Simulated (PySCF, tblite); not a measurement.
# C₃H₄N₂: deprotonation

Aim: compute the deprotonation of C₃H₄N₂ (`c1c[nH]cn1`).

Programs: tblite 0.8.0 and PySCF 2.14.0, with routines of our own; each step states its level. All values are computed. Atoms count from 0.

## 1. The starting structure

9 atoms, charge 0, multiplicity 1; geometry from: start built from the parent or by distance geometry.

## 2. Geometry optimisation with GFN2-xTB

What the job is given:

```
{"job": {"kind": "relax", "xc": "GFN2-xTB", "basis": "xTB"}, "charge": 0, "multiplicity": 1}
C     -0.801600    -0.955100     0.074200
C     -0.886400     0.411400    -0.216000
N      0.410800     0.865900    -0.116800
C      1.221100    -0.149200     0.170800
N      0.481300    -1.285200     0.325600
H     -1.689900    -1.632600     0.092200
H     -1.754500     0.998500    -0.434100
H      0.727900     1.881300    -0.268600
H      2.318500    -0.123100     0.322400
```

On the command line:

```console
OMP_NUM_THREADS=1 python redox_run.py task.json out
```

The driver reads the jobs from task.json and runs them one after another.

Log:

```text
step      E/eV     max force
  0    -388.73851    2.788
  1    -388.94687    1.339
  2    -388.99979    0.720
  3    -389.04418    0.491
  4    -389.04813    0.255
  5    -389.05096    0.193
  6    -389.05485    0.164
  7    -389.05668    0.151
  8    -389.05855    0.122
  9    -389.05908    0.057
 10    -389.05919    0.030
 11    -389.05921    0.016
 12    -389.05924    0.013
 13    -389.05925    0.012
 14    -389.05926    0.011
 15    -389.05927    0.008
```

Relaxation path:

```
step  energy from step 0 (eV)  largest force (eV/Å)
   0                   0.0000                2.7876
   1                  -0.2084                1.3391
   2                  -0.2613                0.7202
   3                  -0.3057                0.4914
   4                  -0.3096                0.2550
   5                  -0.3124                0.1927
   6                  -0.3163                0.1644
   7                  -0.3182                0.1509
   8                  -0.3200                0.1215
   9                  -0.3206                0.0570
  10                  -0.3207                0.0304
  11                  -0.3207                0.0165
  12                  -0.3207                0.0132
  13                  -0.3207                0.0122
  14                  -0.3207                0.0106
  15                  -0.3208                0.0078
```

Distances of close pairs at the start and the end, largest changes first:

```
 bond  before (Å)  after (Å)  change (Å)
N2–H7       1.075      1.007      -0.068
C3–N4       1.364      1.301      -0.063
C0–H5       1.117      1.071      -0.046
C3–H8       1.108      1.071      -0.037
C0–C1       1.400      1.364      -0.035
N2–C3       1.330      1.355      +0.025
C1–N2       1.378      1.367      -0.011
C0–N4       1.348      1.359      +0.010
```

The end geometry stands in the next job.

## 3. Infrared spectrum with GFN2-xTB

What the job is given:

```
{"job": {"kind": "ir", "xc": "GFN2-xTB", "basis": "xTB"}, "charge": 0, "multiplicity": 1}
C     -0.804870    -0.922914     0.068951
C     -0.880625     0.411847    -0.203579
N      0.402115     0.877090    -0.124748
C      1.181750    -0.186282     0.187404
N      0.484400    -1.278036     0.309309
H     -1.591694    -1.648661     0.107911
H     -1.707386     1.049179    -0.439729
H      0.699931     1.827856    -0.269716
H      2.243502    -0.118091     0.313838
```

Log:

```text
mode    cm-1     km/mol
  1     573.6     25.83
  2     622.9     63.36
  3     650.9      0.00
  4     762.1      3.85
  5     800.1      6.91
  6     838.2      3.50
  7     874.0      7.19
  8     888.4      3.34
  9    1061.4     19.25
 10    1074.7     14.56
 11    1111.6      1.95
 12    1168.4      4.54
 13    1216.2     12.42
 14    1345.2     20.90
 15    1381.8      1.52
 16    1450.3     67.99
 17    1527.4     36.60
 18    3172.1     10.67
 19    3172.5     16.93
 20    3185.7     24.83
 21    3465.5      4.48
ZPE 181.493  H(298)-E 193.909  G(298)-E 112.553 kJ/mol  S 272.87 J/(mol K)
```

The strongest bands and the atoms that carry them (share of the mass-weighted mode):

```
cm⁻¹  km/mol                               atoms
 574    25.8           N2 44 %, C1 21 %, C3 11 %
 623    63.4           H7 65 %, C0 14 %, C1 10 %
1061    19.2                    H6 47 %, H8 25 %
1345    20.9  N4 25 %, C0 22 %, C3 21 %, N2 15 %
1450    68.0  C3 30 %, C1 29 %, C0 15 %, N4 12 %
1527    36.6  C0 26 %, C3 24 %, N4 23 %, C1 19 %
3172    16.9                             H8 77 %
3186    24.8                    H6 51 %, H5 40 %
```

## 4. Optimising the geometry at PBE0-D3(BJ)/ma-def2-SVP

The job, as its differences from that of step 3:

```diff
@@ -1,2 +1,2 @@
-{"job": {"kind": "ir", "xc": "GFN2-xTB", "basis": "xTB"}, "charge": 0, "multiplicity": 1}
+{"job": {"xc": "PBE0", "basis": "ma-def2-SVP", "d3": "d3bj", "grid": 1, "kind": "geom"}, "charge": 0, "multiplicity": 1}
 C     -0.804870    -0.922914     0.068951
```

Log:

```text
step   0  E = -225.80924116  max force = 0.013840
step   1  E = -225.81040779  max force = 0.001849
step   2  E = -225.81041535  max force = 0.000114
optimisation converged
```

Wall time 12 s (1 thread of Intel Xeon Platinum 8259CL at 2.50GHz, shared host).

Relaxation path:

```
step  energy from step 0 (eV)  largest force component (eV/Å)
   0                   0.0000                          0.7117
   1                  -0.0317                          0.0951
   2                  -0.0320                          0.0059
```

Distances of close pairs at the start and the end, largest changes first:

```
 bond  before (Å)  after (Å)  change (Å)
C3–H8       1.071      1.090      +0.019
C0–H5       1.071      1.089      +0.018
C1–H6       1.070      1.087      +0.017
C0–C1       1.364      1.375      +0.010
C0–N4       1.359      1.368      +0.009
C3–N4       1.301      1.310      +0.008
N2–C3       1.355      1.361      +0.006
C1–N2       1.367      1.372      +0.005
```

The next job starts from the end point, and lists it.

```
                         at the end point                value
  point group (found at 0.08 Å tolerance)                   Cs
rotational constants (GHz, main isotopes)  9.795, 9.437, 4.806
                        dipole moment (D)                 3.92
```

## 5. Harmonic vibrations (C3H4N2): PBE0-D3(BJ)/ma-def2-SVP

What the job is given:

```
{"job": {"xc": "PBE0", "basis": "ma-def2-SVP", "d3": "d3bj", "grid": 2, "kind": "hessian"}, "charge": 0, "multiplicity": 1}
C     -0.804527    -0.931040     0.076473
C     -0.889288     0.411159    -0.208102
N      0.400595     0.872921    -0.130094
C      1.192429    -0.186171     0.191482
N      0.493560    -1.285931     0.322686
H     -1.615049    -1.657327     0.115545
H     -1.728485     1.057685    -0.451651
H      0.705516     1.824744    -0.283186
H      2.271288    -0.093865     0.316586
```

Log:

```text
coarse grid: 7864 points
cycle   1  E = -225.7460292988  dE =  9.316e-01  |g| = 3.655e-01  |ddm| = 3.595e+00
cycle   2  E = -225.6778396535  dE =  6.819e-02  |g| = 6.574e-01  |ddm| = 1.771e+00
cycle   3  E = -225.7841948995  dE = -1.064e-01  |g| = 6.962e-02  |ddm| = 1.166e+00
cycle   4  E = -225.7850700496  dE = -8.752e-04  |g| = 3.251e-02  |ddm| = 9.359e-02
cycle   5  E = -225.7853048812  dE = -2.348e-04  |g| = 9.128e-03  |ddm| = 4.563e-02
cycle   6  E = -225.7853229001  dE = -1.802e-05  |g| = 3.495e-03  |ddm| = 1.421e-02
cycle   7  E = -225.7853258989  dE = -2.999e-06  |g| = 3.603e-04  |ddm| = 4.232e-03
final grid: 77096 points
cycle   8  E = -225.8104204924  dE = -1.719e-05  |g| = 6.092e-03  |ddm| = 2.776e-02
cycle   9  E = -225.8104165727  dE =  3.920e-06  |g| = 7.565e-03  |ddm| = 1.453e-02
cycle  10  E = -225.8104298128  dE = -1.324e-05  |g| = 8.846e-04  |ddm| = 8.185e-03
cycle  11  E = -225.8104299832  dE = -1.704e-07  |g| = 2.643e-04  |ddm| = 1.220e-03
cycle  12  E = -225.8104299961  dE = -1.290e-08  |g| = 1.117e-04  |ddm| = 4.196e-04
cycle  13  E = -225.8104299988  dE = -2.706e-09  |g| = 1.857e-05  |ddm| = 1.191e-04
cycle  14  E = -225.8104299989  dE = -8.254e-11  |g| = 5.429e-06  |ddm| = 2.805e-05
converged SCF energy = -225.8104299989

mode    cm-1
  1     574.4
  2     649.4
  3     687.2
  4     742.5
  5     826.2
  6     881.3
  7     909.8
  8     947.6
  9    1082.5
 10    1105.2
 11    1150.5
 12    1213.6
 13    1283.1
 14    1410.8
 15    1468.9
 16    1534.9
 17    1588.6
 18    3266.7
 19    3269.1
 20    3300.2
 21    3697.9
ZPE 188.952  H(298)-E 201.152  G(298)-E 120.034 kJ/mol  S 272.07 J/(mol K)
```

It took 2.2 min on 1 thread of Intel Xeon Platinum 8259CL at 2.50GHz, shared host; peak memory 1.6 GiB.

Zero-point energy 188.95 kJ/mol (xTB gave 181.49).

## 6. Single point (C3H4N2): wB97X-D3(BJ)/ma-def2-TZVP

Geometry: PBE0-D3(BJ)/ma-def2-SVP.

The job, as its differences from that of step 5:

```diff
@@ -1,2 +1,2 @@
-{"job": {"xc": "PBE0", "basis": "ma-def2-SVP", "d3": "d3bj", "grid": 2, "kind": "hessian"}, "charge": 0, "multiplicity": 1}
+{"job": {"kind": "sp", "xc": "wB97X", "basis": "ma-def2-TZVP", "d3": "d3bj", "grid": 2}, "charge": 0, "multiplicity": 1}
 C     -0.804527    -0.931040     0.076473
```

Log:

```text
coarse grid: 7864 points
cycle   1  E = -226.3570659503  dE =  1.200e+00  |g| = 4.208e-01  |ddm| = 2.372e+00
cycle   2  E = -226.3593363045  dE = -2.270e-03  |g| = 4.800e-01  |ddm| = 8.349e-01
cycle   3  E = -226.4068210569  dE = -4.748e-02  |g| = 4.628e-02  |ddm| = 3.759e-01
cycle   4  E = -226.4073475550  dE = -5.265e-04  |g| = 1.965e-02  |ddm| = 6.498e-02
cycle   5  E = -226.4074337895  dE = -8.623e-05  |g| = 8.513e-03  |ddm| = 2.379e-02
cycle   6  E = -226.4074519396  dE = -1.815e-05  |g| = 1.354e-03  |ddm| = 1.022e-02
cycle   7  E = -226.4074530597  dE = -1.120e-06  |g| = 5.003e-04  |ddm| = 5.294e-03
final grid: 77096 points
cycle   8  E = -226.3902421961  dE = -3.694e-05  |g| = 2.236e-03  |ddm| = 4.824e-02
cycle   9  E = -226.3902430208  dE = -8.247e-07  |g| = 1.495e-03  |ddm| = 4.239e-03
cycle  10  E = -226.3902434542  dE = -4.334e-07  |g| = 2.698e-04  |ddm| = 9.732e-04
cycle  11  E = -226.3902434767  dE = -2.249e-08  |g| = 1.375e-04  |ddm| = 3.880e-04
cycle  12  E = -226.3902434809  dE = -4.184e-09  |g| = 2.699e-05  |ddm| = 1.105e-04
converged SCF energy = -226.3902434809
```

It took 9.6 s on 1 thread of Intel Xeon Platinum 8259CL at 2.50GHz, shared host; peak memory 0.65 GiB.

## 7. Optimising the geometry with GFN2-xTB

This step treats C3H3N2−, `c1c[n-]cn1`.

What the job is given:

```
{"job": {"kind": "relax", "xc": "GFN2-xTB", "basis": "xTB"}, "charge": -1, "multiplicity": 1}
C     -0.788300    -0.937200     0.071200
C     -0.900000     0.419800    -0.231100
N      0.418000     0.865300    -0.126900
C      1.189900    -0.171500     0.170900
N      0.490300    -1.289800     0.334000
H     -1.626000    -1.659100     0.106800
H     -1.728100     1.063500    -0.462700
H      2.282700    -0.084800     0.321600
```

Log:

```text
step      E/eV     max force
  0    -380.30225    3.303
  1    -380.45575    1.091
  2    -380.50160    0.774
  3    -380.52867    0.301
  4    -380.53201    0.104
  5    -380.53226    0.032
  6    -380.53230    0.020
  7    -380.53234    0.014
  8    -380.53236    0.012
  9    -380.53237    0.011
 10    -380.53238    0.008
```

Relaxation path:

```
step  energy from step 0 (eV)  largest force (eV/Å)
   0                   0.0000                3.3027
   1                  -0.1535                1.0909
   2                  -0.1993                0.7744
   3                  -0.2264                0.3008
   4                  -0.2298                0.1043
   5                  -0.2300                0.0320
   6                  -0.2301                0.0203
   7                  -0.2301                0.0144
   8                  -0.2301                0.0121
   9                  -0.2301                0.0112
  10                  -0.2301                0.0081
```

Distances of close pairs at the start and the end, largest changes first:

```
 bond  before (Å)  after (Å)  change (Å)
C1–N2       1.395      1.360      -0.035
C0–H5       1.106      1.084      -0.023
C3–H7       1.107      1.085      -0.022
C0–C1       1.395      1.374      -0.021
C1–H6       1.074      1.084      +0.010
C0–N4       1.352      1.360      +0.008
N2–C3       1.326      1.334      +0.007
C3–N4       1.329      1.334      +0.004
```

The end geometry stands in the next job.

## 8. Vibrational analysis with GFN2-xTB

What the job is given:

```
{"job": {"kind": "ir", "xc": "GFN2-xTB", "basis": "xTB"}, "charge": -1, "multiplicity": 1}
C     -0.799619    -0.937593     0.072375
C     -0.839510     0.406154    -0.211724
N      0.420292     0.914787    -0.144567
C      1.148198    -0.155345     0.176797
N      0.486043    -1.303375     0.324541
H     -1.610079    -1.655856     0.109507
H     -1.689275     1.032732    -0.455973
H      2.222589    -0.095249     0.312839
```

Log:

```text
mode    cm-1     km/mol
  1     619.8      0.00
  2     663.6     15.99
  3     764.4      0.00
  4     786.3      0.14
  5     812.8      2.39
  6     910.8     12.43
  7     923.9      1.75
  8    1083.9      7.66
  9    1092.4      4.61
 10    1183.3      0.01
 11    1247.0      7.30
 12    1287.2      0.88
 13    1330.1      2.76
 14    1467.7     16.31
 15    1493.2    215.43
 16    2980.9    204.36
 17    2990.4    520.67
 18    3014.4     86.34
ZPE 147.453  H(298)-E 159.316  G(298)-E 80.620 kJ/mol  S 263.95 J/(mol K)
```

The strongest bands and the atoms that carry them (share of the mass-weighted mode):

```
cm⁻¹  km/mol                               atoms
 664    16.0           C3 36 %, N2 25 %, N4 25 %
 911    12.4  C1 30 %, C0 30 %, N2 15 %, N4 14 %
1084     7.7           H5 26 %, H6 26 %, H7 23 %
1468    16.3                    C0 41 %, C1 41 %
1493   215.4  C3 45 %, N2 13 %, N4 13 %, H7 10 %
2981   204.4                    H6 49 %, H5 45 %
2990   520.7                             H7 76 %
3014    86.3           H5 39 %, H6 36 %, H7 16 %
```

## 9. Optimising the geometry at PBE0-D3(BJ)/ma-def2-SVP

This step treats C3H3N2−, `c1c[n-]cn1`.

The job, as its differences from that of step 8:

```diff
@@ -1,2 +1,2 @@
-{"job": {"kind": "ir", "xc": "GFN2-xTB", "basis": "xTB"}, "charge": -1, "multiplicity": 1}
+{"job": {"xc": "PBE0", "basis": "ma-def2-SVP", "d3": "d3bj", "grid": 1, "kind": "geom"}, "charge": -1, "multiplicity": 1}
 C     -0.799619    -0.937593     0.072375
```

Log:

```text
step   0  E = -225.23956044  max force = 0.013659
step   1  E = -225.24043592  max force = 0.000936
step   2  E = -225.24043938  max force = 0.000103
optimisation converged
```

Wall time 9.7 s (1 thread of Intel Xeon Platinum 8259CL at 2.50GHz, shared host).

Along the way:

```
step  energy from step 0 (eV)  largest force component (eV/Å)
   0                   0.0000                          0.7024
   1                  -0.0238                          0.0481
   2                  -0.0239                          0.0053
```

Close pairs (by a distance rule), those that changed most:

```
 bond  before (Å)  after (Å)  change (Å)
C0–C1       1.374      1.395      +0.021
C3–H7       1.085      1.096      +0.012
C0–H5       1.084      1.094      +0.011
C1–H6       1.084      1.094      +0.011
N2–C3       1.334      1.344      +0.010
C3–N4       1.334      1.344      +0.010
C0–N4       1.360      1.363      +0.002
C1–N2       1.360      1.363      +0.002
```

The end geometry stands in the next job.

```
                         at the end point                 value
  point group (found at 0.08 Å tolerance)                   C2v
rotational constants (GHz, main isotopes)  10.283, 9.718, 4.996
```

## 10. Harmonic vibrations (C₃H₃N₂−, c1c[n-]cn1, multiplicity 1): PBE0-D3(BJ)/ma-def2-SVP

What the job is given:

```
{"job": {"xc": "PBE0", "basis": "ma-def2-SVP", "d3": "d3bj", "grid": 2, "kind": "hessian"}, "charge": -1, "multiplicity": 1}
C     -0.801360    -0.948162     0.075068
C     -0.842214     0.415512    -0.215680
N      0.420795     0.921894    -0.145339
C      1.157276    -0.153272     0.182022
N      0.487604    -1.308607     0.330687
H     -1.622897    -1.670278     0.111300
H     -1.704045     1.041391    -0.467092
H      2.242966    -0.091388     0.320030
```

Log:

```text
coarse grid: 7248 points
cycle   1  E = -225.1499187404  dE =  7.811e-01  |g| = 4.367e-01  |ddm| = 3.466e+00
cycle   2  E = -225.1040436063  dE =  4.588e-02  |g| = 6.575e-01  |ddm| = 4.397e+00
cycle   3  E = -225.2133997751  dE = -1.094e-01  |g| = 5.512e-02  |ddm| = 3.409e+00
cycle   4  E = -225.2138284278  dE = -4.287e-04  |g| = 3.636e-02  |ddm| = 9.484e-02
cycle   5  E = -225.2141273732  dE = -2.989e-04  |g| = 7.031e-03  |ddm| = 5.625e-02
cycle   6  E = -225.2141365414  dE = -9.168e-06  |g| = 3.609e-03  |ddm| = 1.532e-02
cycle   7  E = -225.2141399358  dE = -3.394e-06  |g| = 3.351e-04  |ddm| = 4.809e-03
final grid: 71728 points
cycle   8  E = -225.2404546510  dE = -1.327e-05  |g| = 5.718e-03  |ddm| = 2.944e-02
cycle   9  E = -225.2404490534  dE =  5.598e-06  |g| = 7.570e-03  |ddm| = 2.982e-02
cycle  10  E = -225.2404634943  dE = -1.444e-05  |g| = 8.253e-04  |ddm| = 1.604e-02
cycle  11  E = -225.2404636489  dE = -1.545e-07  |g| = 1.968e-04  |ddm| = 1.249e-03
cycle  12  E = -225.2404636560  dE = -7.163e-09  |g| = 7.966e-05  |ddm| = 3.448e-04
cycle  13  E = -225.2404636574  dE = -1.310e-09  |g| = 2.653e-05  |ddm| = 1.450e-04
cycle  14  E = -225.2404636575  dE = -1.573e-10  |g| = 7.949e-06  |ddm| = 5.617e-05
cycle  15  E = -225.2404636575  dE = -1.467e-11  |g| = 1.944e-06  |ddm| = 1.260e-05
converged SCF energy = -225.2404636575

mode    cm-1
  1     673.4
  2     707.2
  3     750.9
  4     803.8
  5     828.0
  6     936.4
  7     941.4
  8    1087.2
  9    1118.7
 10    1236.3
 11    1248.1
 12    1314.5
 13    1360.4
 14    1480.8
 15    1507.9
 16    3173.8
 17    3175.4
 18    3201.3
ZPE 152.797  H(298)-E 164.487  G(298)-E 85.976 kJ/mol  S 263.33 J/(mol K)
```

It took 1.8 min on 1 thread of Intel Xeon Platinum 8259CL at 2.50GHz, shared host; peak memory 1.5 GiB.

Zero-point energy 152.80 kJ/mol (xTB gave 147.45).

## 11. Single point (C₃H₃N₂−, c1c[n-]cn1, multiplicity 1): wB97X-D3(BJ)/ma-def2-TZVP

Geometry: PBE0-D3(BJ)/ma-def2-SVP.

The job, as its differences from that of step 10:

```diff
@@ -1,2 +1,2 @@
-{"job": {"xc": "PBE0", "basis": "ma-def2-SVP", "d3": "d3bj", "grid": 2, "kind": "hessian"}, "charge": -1, "multiplicity": 1}
+{"job": {"kind": "sp", "xc": "wB97X", "basis": "ma-def2-TZVP", "d3": "d3bj", "grid": 2}, "charge": -1, "multiplicity": 1}
 C     -0.801360    -0.948162     0.075068
```

Log:

```text
coarse grid: 7248 points
cycle   1  E = -225.7649519549  dE =  9.898e-01  |g| = 4.678e-01  |ddm| = 2.331e+00
cycle   2  E = -225.7899609449  dE = -2.501e-02  |g| = 4.683e-01  |ddm| = 7.640e-01
cycle   3  E = -225.8325210403  dE = -4.256e-02  |g| = 3.975e-02  |ddm| = 3.019e-01
cycle   4  E = -225.8330399860  dE = -5.189e-04  |g| = 2.038e-02  |ddm| = 1.193e-01
cycle   5  E = -225.8331526894  dE = -1.127e-04  |g| = 8.053e-03  |ddm| = 5.004e-02
cycle   6  E = -225.8331752757  dE = -2.259e-05  |g| = 2.146e-03  |ddm| = 2.561e-02
cycle   7  E = -225.8331777383  dE = -2.463e-06  |g| = 1.138e-03  |ddm| = 1.215e-02
final grid: 71728 points
cycle   8  E = -225.8169688020  dE = -3.309e-05  |g| = 2.165e-03  |ddm| = 4.513e-02
cycle   9  E = -225.8169695085  dE = -7.065e-07  |g| = 1.482e-03  |ddm| = 4.502e-03
cycle  10  E = -225.8169699815  dE = -4.730e-07  |g| = 2.736e-04  |ddm| = 1.123e-03
cycle  11  E = -225.8169700016  dE = -2.012e-08  |g| = 1.476e-04  |ddm| = 4.485e-04
cycle  12  E = -225.8169700067  dE = -5.107e-09  |g| = 2.018e-05  |ddm| = 1.289e-04
converged SCF energy = -225.8169700067
```

Wall time 8.4 s (1 thread of Intel Xeon Platinum 8259CL at 2.50GHz, shared host); peak memory 0.66 GiB.

## 12. Geometry optimisation with GFN2-xTB

This step treats C3H3N2−, `[c-]1cnc[nH]1`.

What the job is given:

```
{"job": {"kind": "relax", "xc": "GFN2-xTB", "basis": "xTB"}, "charge": -1, "multiplicity": 1}
C     -0.788300    -0.937200     0.071200
C     -0.900000     0.419800    -0.231100
N      0.418000     0.865300    -0.126900
C      1.189900    -0.171500     0.170900
N      0.490300    -1.289800     0.334000
H     -1.626000    -1.659100     0.106800
H      0.705900     1.830600    -0.294200
H      2.282700    -0.084800     0.321600
```

Log:

```text
step      E/eV     max force
  0    -378.09014    2.462
  1    -378.20714    1.040
  2    -378.23672    0.531
  3    -378.24929    0.353
  4    -378.25476    0.141
  5    -378.25600    0.118
  6    -378.25666    0.109
  7    -378.25732    0.085
  8    -378.25771    0.064
  9    -378.25785    0.031
 10    -378.25789    0.014
 11    -378.25790    0.010
```

Step by step:

```
step  energy from step 0 (eV)  largest force (eV/Å)
   0                   0.0000                2.4618
   1                  -0.1170                1.0401
   2                  -0.1466                0.5313
   3                  -0.1591                0.3526
   4                  -0.1646                0.1412
   5                  -0.1659                0.1184
   6                  -0.1665                0.1085
   7                  -0.1672                0.0851
   8                  -0.1676                0.0641
   9                  -0.1677                0.0313
  10                  -0.1677                0.0136
  11                  -0.1678                0.0101
```

Distances of close pairs at the start and the end, largest changes first:

```
 bond  before (Å)  after (Å)  change (Å)
N2–C3       1.326      1.367      +0.041
C0–N4       1.352      1.380      +0.028
C3–N4       1.329      1.307      -0.022
C3–H7       1.107      1.085      -0.021
C0–H5       1.106      1.090      -0.016
C1–N2       1.395      1.408      +0.013
N2–H6       1.021      1.013      -0.008
C0–C1       1.395      1.394      -0.001
```

The next job starts from the end point, and lists it.

[end of part 1 of 3]
